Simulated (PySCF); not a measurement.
NMR data simulated for an unnamed compound:

1H NMR (300 MHz, computed): δ 11.62 (br s, 1H), 7.99 (d, J = 1.3 Hz, 1H), 7.89 (d, J = 1.3 Hz, 1H).

13C{1H} NMR (computed): δ 138.7 (CH), 131.2 (CH).

- geometry from PBE0-D3(BJ)/def2-SVP
- NMR shieldings at HF/pcSseg-2/GIAO
- spin–spin couplings from B3LYP/pcJ-1
- code: PySCF 2.14
- one computed conformer, no solvent, no relativistic terms

Referencing at the same level of theory: 1H (σ = 31.68 ppm), 13C (σ = 191.47 ppm) vs TMS.

Question: Which of these does the molecule contain: a heteroaromatic ring, a Si–CH3 group, an NH or NH2 group, an aldehyde, an N-methyl group?

Answer: 
- A heteroaromatic ring: yes.
- A Si–CH3 group: no.
- An NH or NH2 group: yes (δH 11.62 (br s)).
- An aldehyde: no.
- An N-methyl group: no.

The data belong to SMILES c1c[nH]nn1, C₂H₃N₃; they needn't prove each group on their own.

Carbon signals by region: 2 in the sp2 and nitrile region (100–160 ppm).

The OH or NH signal is concentration- and solvent-dependent in practice; the value given is the gas-phase one. Multiplet labels drop couplings under 1 Hz and merge nearly equal ones. Unscaled 3J(H,H) at this level run about 10 % above measured values. Shifts are as computed, not scaled to solution data. Of 1211 compounds with measured shifts, 218 miss one by over three times the rms of a fit or turn the order of signals round; such compounds aren't used in these exercises. Couplings to exchangeable protons are dropped.

Wall time of the runs with 8 atoms in the input: HF/pcSseg-2 NMR shielding, 7.5 s; B3LYP/pcJ-1 indirect spin-spin coupling, 15 s. They ran on one thread of Arm Neoverse V1. This isn't a like-for-like benchmark. The hosts were shared with other jobs, which can slow a run.
